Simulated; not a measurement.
Input (PBE/def2-TZVPD):

Input:
```yaml
crystal:
  periodic: [false, false, false]
  atoms:
    - {symbol: C, position_ang: [1.12919533, -0.39406295, -0.00164990]}
    - {symbol: C, position_ang: [-0.14143027, 0.51242111, -0.00266185]}
    - {symbol: O, position_ang: [-1.28208088, -0.15550863, 0.00560815]}
    - {symbol: H, position_ang: [0.02137937, 1.21875287, 0.88106336]}
    - {symbol: H, position_ang: [0.01494044, 1.20774330, -0.89622607]}
    - {symbol: H, position_ang: [2.06517780, 0.18990598, -0.00865831]}
    - {symbol: H, position_ang: [1.11748454, -1.03576096, 0.88706791]}
    - {symbol: H, position_ang: [1.11107452, -1.04672109, -0.88224163]}
basis:
  gaussian:
    orbitals: def2-TZVPD
hamiltonian:
  xc: {name: PBE}
total_charge: -1
output: {forces: true}
```

End of the output:

```
WARN dft: RAYON_NUM_THREADS=4 ignored (pool sized by the plan → 4); use --threads N
Functional definition: PBE
integrals: 0.05 GiB planned
787 factors; their error is unknown
mean field: 0.52 GiB planned
mean field evaluation 1: about -4194.6413 eV, gradient 4.1e1 eV
mean field evaluation 2: about -4099.0607 eV, gradient 1.5e2 eV
mean field evaluation 4: about -4198.5572 eV, gradient 8.4e0 eV
mean field evaluation 8: about -4198.7927 eV, gradient 1.5e-1 eV
mean field evaluation 16: about -4198.7650 eV, gradient 7.0e-3 eV
mean field -4198.76496663 eV, -154.3017664987 hartree, gradient 3.9e-5 eV, S^2 0.000000; 0 other end points of the search recorded, 0 dependent functions left out
the calculation of the forces begins
reference -4198.76501205 eV, -154.3017681676 hartree; 13, 13 occupied and 146, 146 virtual orbitals, 787 factors
Total energy: -4198.76501205 eV, -154.3017681676 hartree
Atom 0 at     1.129195    -0.394063    -0.001650 Å, force    -0.112408     0.100732    -0.000217 eV/Å
Atom 1 at    -0.141430     0.512421    -0.002662 Å, force     0.460746     0.068468    -0.002093 eV/Å
Atom 2 at    -1.282081    -0.155509     0.005608 Å, force    -0.533506    -0.233134     0.003377 eV/Å
Atom 3 at     0.021379     1.218753     0.881063 Å, force    -0.003334     0.106235     0.171359 eV/Å
Atom 4 at     0.014940     1.207743    -0.896226 Å, force    -0.004580     0.104104    -0.172633 eV/Å
Atom 5 at     2.065178     0.189906    -0.008658 Å, force     0.203314     0.167609    -0.001775 eV/Å
Atom 6 at     1.117485    -1.035761     0.887068 Å, force    -0.004337    -0.155674     0.216233 eV/Å
Atom 7 at     1.111075    -1.046721    -0.882242 Å, force    -0.005896    -0.158341    -0.214251 eV/Å
Dipole moment:     0.664640     0.047496    -0.002702 e Å
```
